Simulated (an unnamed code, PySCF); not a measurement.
Constitutional and geometric isomers with formula C3H6O. All species are isolated molecules in the gas phase. One relaxed conformer stands for each flexible species; it need not be the lowest. Strings in code marks are SMILES.

Quantity: electronic energy of isomers of C3H6O relative to `CC(C)=O`, in kJ/mol. The restricted reference of `C=CCO` and `C/C=C\O` is unstable towards unrestricted orbitals.

Level 1: frozen-core CCSD(T)/6-31g // B3LYP-D3(BJ)/def2-TZVP (unnamed code)
Level 2: LDA/cc-pVTZ // B3LYP-D3(BJ)/def2-TZVP (unnamed code)
Level 3: PBE-D3(BJ)/def2-TZVP // B3LYP-D3(BJ)/def2-TZVP (PySCF)
Level 4: M06-2X/6-31G* // B3LYP-D3(BJ)/def2-TZVP (PySCF)

| species | level 1 | level 2 | level 3 | level 4 |
|---|---|---|---|---|
| `C=CCO` (C–C–C–O torsion -128°, C–C–O–H torsion -169°) | 101.5 | 101.4 | 105.5 | 120.0 |
| `C[C@@H]1CO1` | 165.2 | 103.9 | 114.1 | 107.2 |
| `C=C(C)O` (C–C–O–H torsion 0°) | 58.5 | 35.24 | 50.1 | 63.9 |
| `C/C=C\O` (C–C–O–H torsion 180°) | 79.6 | 56.6 | 69.2 | 86.0 |
| `C1COC1` | 165.8 | 115.6 | 129.8 | 121.4 |
